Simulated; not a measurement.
Born–Oppenheimer molecular dynamics of CH6BCl (9 atoms, charge 0, multiplicity 1). It starts at the highest image of a converged band, a first-order saddle point between two minima.

Method: RKS B3LYP-D4/6-31G* in the program.

```yaml
ensemble: NVE (velocity Verlet)
time_step: 0.5 fs
steps_asked: 200
starting_velocities_drawn_for: 300 K
seed: 6474
```

First frame:

```xyz
9
Properties=species:S:1:pos:R:3
B -0.021 -0.260 0.266
C -0.010 0.053 1.934
H -0.947 -0.036 2.491
H 0.831 -0.296 2.542
H 0.156 1.126 1.756
H 1.057 -0.164 -0.221
H -1.024 0.109 -0.248
Cl -0.309 -2.448 0.338
H -0.167 -1.270 1.302
```

(1) What does the run give?

(2) What happens to the structure?

(3) How do temperature and energy run in time?

Results:

(1) All steps were run.

- steps done: 200
- time covered: 100 fs
- mean temperature over the second half: 2035 K
- spread of the potential energy over the second half: 20.4 meV per atom
- mean potential energy of the second half above the start: -174.4 meV per atom

The conserved energy stayed within 0.18 meV per atom of its start (net change 0.042 meV per atom), so the integration is sound. The kinetic energy rose, since the run started high on the potential surface and went downhill. It ends in pieces (BClH2 + CH4), so much of that is their flight and rotation, not heat. A run of 0.1 ps of so small a system gives no equilibrium averages. The orbitals stay closed-shell, which can raise the energy where a bond breaks towards radicals; this wasn't checked here.

(2) Between its relaxed ends the band would form B1–Cl8, C2–H9 and break B1–C2, Cl8–H9. These pairs go: B1–Cl8 2.21 → 1.92 Å, C2–H9 1.47 → 1.10 Å, B1–C2 1.70 → 5.94 Å, Cl8–H9 1.53 → 6.41 Å. In the last frame they stand as after the step (other bonds may differ from the relaxed reactants and products). It ends as BClH2 + CH4. Pairs count as bonded within 1.25 times the sum of covalent radii (0.12 Å more for H–H). This is one draw of velocities; another would differ in detail.

(3) 
| time (fs) | T (K) | potential energy less start (eV) | conserved less start (meV/atom) |
| --- | --- | --- | --- |
| 0 | 300 | 0.000 | 0.00 |
| 8 | 103 | 0.179 | 0.12 |
| 16 | 338 | -0.034 | 0.07 |
| 24 | 764 | -0.419 | 0.12 |
| 32 | 1586 | -1.164 | -0.02 |
| 40 | 1679 | -1.247 | 0.10 |
| 48 | 2142 | -1.667 | -0.02 |
| 56 | 2137 | -1.662 | 0.07 |
| 64 | 1730 | -1.294 | 0.06 |
| 72 | 2006 | -1.543 | 0.09 |
| 80 | 2235 | -1.751 | 0.00 |
| 88 | 1797 | -1.354 | 0.11 |
| 96 | 2245 | -1.759 | 0.02 |

The run took 6.7 min on 1 thread of Arm Neoverse V1, with other jobs on the host, peak memory 0.11 GiB.
